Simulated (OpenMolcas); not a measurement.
# C4H9Cl (2-chlorobutane) at HF/def2-SVPD

Aim: the energy change on altering one bond length of C4H9Cl (2-chlorobutane) at HF/def2-SVPD, from 2 runs. 

The results are computed with OpenMolcas 26.06.

### Step 1. The system as given

C4H9Cl: 14 atoms, total charge 0, spin state singlet. As SMILES, `CCC(C)Cl`. Geometry: relaxed at GFN2-xTB. This is one conformer, not always the lowest.

Bond lengths: C1–C2 1.523 Å, C2–C3 1.523 Å, C3–C4 1.518 Å, C3–Cl5 1.799 Å, C1–H6 1.087 Å, C1–H7 1.087 Å, C1–H8 1.088 Å, C2–H9 1.093 Å, C2–H10 1.092 Å, C3–H11 1.094 Å, C4–H12 1.088 Å, C4–H13 1.088 Å, C4–H14 1.087 Å. Some angles: C1–C2–C3 112.8°, C2–C3–C4 112.7°, C2–C3–Cl5 109.3°, C4–C3–Cl5 108.4°, C1–C2–H9 109.5°, C1–C2–H10 109.7°, C3–C2–H9 107.7°, C3–C2–H10 109.1°, C2–C1–H6 110.3°, C2–C1–H7 110.4°.

### Step 2. The energy at HF/def2-SVPD

coord.xyz

```xyz
14

C     -0.902700     1.686170     0.349510
C      0.166150     0.606600     0.461880
C     -0.128070    -0.607190    -0.410340
C      0.874490    -1.729660    -0.208510
Cl    -0.094330    -0.119140    -2.141130
H     -0.652120     2.532030     0.984580
H     -0.981940     2.036510    -0.676260
H     -1.872040     1.298560     0.656850
H      0.231020     0.264090     1.497750
H      1.137660     1.019330     0.182500
H     -1.146150    -0.964380    -0.231920
H      0.827540    -2.082840     0.819770
H      1.883180    -1.377410    -0.412030
H      0.657300    -2.562680    -0.872650
```

job.input

```
&GATEWAY
  BasLib = $CurrDir
  Coord = coord.xyz
  Basis = def2-SVPD
  Group = NoSym

&SEWARD

&SCF
  PrOrbitals = 0
```

The basis set def2-SVPD is read from a file made from the Basis Set Exchange's data (not shown).

Command:

```sh
$ export MOLCAS_MEM=1860
$ pymolcas job.input > job.log
```

Output:

```text
--- Start Module: gateway ---
[...]
--- Stop Module: gateway /rc=_RC_ALL_IS_WELL_ ---
--- Start Module: seward ---
[...]
      Basis functions          179
--- Stop Module: seward /rc=_RC_ALL_IS_WELL_ ---
[...]
--- Start Module: scf ---
[...]
       Convergence after  11 Iterations
[...]
::    Total SCF energy                               -615.9768826585
[...]
      Total spin, S                                     0.0000000000
[...]
      Total electronic charge=   50.000000
      Total            charge=   -0.000000
[...]
      Dipole Moment (debye):
      Origin of the operator (angstrom)=   -0.0336   -0.0492   -0.7670
                   X=  8.1432E-02               Y= -5.0830E-01               Z=  2.2980E+00           Total=  2.3549E+00
      Quadrupole Moment (debye*angstrom):
[...]
--- Stop Module: scf /rc=_RC_ALL_IS_WELL_ ---
[...]
```

Wall time 54 s (1 thread of Arm Neoverse V2, shared host); peak memory 1.8 GiB.

### Step 3. The distorted shape at the same level

coord.xyz

```xyz
14

C     -0.832277     2.215927    -1.192873
C      0.236573     1.136357    -1.080503
C     -0.057647    -0.077433    -1.952723
C      0.944913    -1.199903    -1.750893
Cl    -0.023907     0.410617    -3.683513
H     -0.581697     3.061787    -0.557803
H     -0.911517     2.566267    -2.218643
H     -1.801617     1.828317    -0.885533
H      0.301443     0.793847    -0.044633
H      1.208083     1.549087    -1.359883
H     -1.075727    -0.434623    -1.774303
H      0.827540    -2.082840     0.819770
H      1.953603    -0.847653    -1.954413
H      0.727723    -2.032923    -2.415033
```

job.inp

```
&GATEWAY
  BasLib = $CurrDir
  Coord = coord.xyz
  Basis = def2-SVPD
  Group = NoSym

&SEWARD

&SCF
  PrOrbitals = 0
```

The basis set def2-SVPD is read from a file made from the Basis Set Exchange's data (not shown).

Command:

```sh
$ export MOLCAS_MEM=1860
$ pymolcas job.inp > job.log
```

Output:

```text
--- Start Module: gateway ---
[...]
--- Stop Module: gateway /rc=_RC_ALL_IS_WELL_ ---
--- Start Module: seward ---
[...]
      Basis functions          179
--- Stop Module: seward /rc=_RC_ALL_IS_WELL_ ---
[...]
--- Start Module: scf ---
[...]
       Convergence after  13 Iterations
[...]
::    Total SCF energy                               -615.7394895872
[...]
      Total spin, S                                     0.0000000000
[...]
      Total electronic charge=   50.000000
      Total            charge=   -0.000000
[...]
      Dipole Moment (debye):
      Origin of the operator (angstrom)=    0.0360    0.4747   -2.2925
                   X= -1.5433E-01               Y=  1.0600E+00               Z= -8.3655E-01           Total=  1.3591E+00
      Quadrupole Moment (debye*angstrom):
[...]
--- Stop Module: scf /rc=_RC_ALL_IS_WELL_ ---
[...]
```

Wall time 60 s (1 thread of Arm Neoverse V2, shared host); peak memory 1.8 GiB.

### Step 4. Results

Level: HF/def2-SVPD.

| quantity | value |
| --- | --- |
| first shape: total energy | -615.97688 Eh |
| first shape: dipole moment | 2.35 D |
| first shape: HOMO energy | -11.61 eV |
| first shape: LUMO energy | 2.70 eV |
| first shape: HOMO–LUMO gap | 14.31 eV |
| distorted shape: total energy | -615.73949 Eh |
| distorted shape: dipole moment | 1.36 D |
| distorted shape: HOMO energy | -8.55 eV |
| distorted shape: LUMO energy | -0.72 eV |
| distorted shape: HOMO–LUMO gap | 7.82 eV |
| energy change with the C4–H12 bond stretched from 1.088 to 2.721 Å | 6.460 eV |

**Reading.** One bond (distorted shape) is far stretched, which a spin-restricted single reference describes badly; a broken-symmetry solution may lie lower. With the C4–H12 bond stretched from 1.088 to 2.721 Å the energy rises by 6.46 eV (149 kcal/mol). The first shape isn't relaxed at this level, so the change isn't measured from a minimum. A restricted reference can't describe the breaking bond well at this length. Mulliken charges (first shape) run from -0.62 on C3 to +0.53 on C4; in a basis this large or diffuse they mean little. Mulliken charges (distorted shape) run from -0.56 on C3 to +0.56 on C4; in a basis this large or diffuse they mean little.
